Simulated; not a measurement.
F$_{2}$, charge -1, doublet, at the geometry of the source list (a state made from the parent by changing its charge; the spin is typed, not shown lowest) (a gas-phase anion, which may not be bound at this level), atoms displaced at random by about 0.02 Å a coordinate. Base run: PBE/STO-3G run with an electronic-structure code.

The input:
Input:
```yaml
crystal:
  periodic: [false, false, false]
  atoms:
    - {symbol: F, position_ang: [0.72593759, 0.00067136, 0.01239948]}
    - {symbol: F, position_ang: [-0.72660899, -0.02451253, -0.01446555]}
basis:
  gaussian:
    orbitals: STO-3G
hamiltonian:
  xc: pbe
total_charge: -1
magnetization: {spin_polarized: true, initial_magnetization: 1}
relax: {}
```

Each row names what was changed in the base input (with any setting that the change needs).

```tsv
change	ΔE vs base (µEh)	optimiser steps
base	0.0	5
relax = f_tol: 0.002	0.0	5
relax = escape_saddle: false	0.0	5
relax = f_tol: 0.1	4.1	4
relax = f_tol: 0.05	0.0	5
relax = max_displacement: 0.5	0.0	5
relax = max_displacement: 0.02	0.0	11
```

A gas-phase anion may not be bound at this level; its values then depend on the basis.
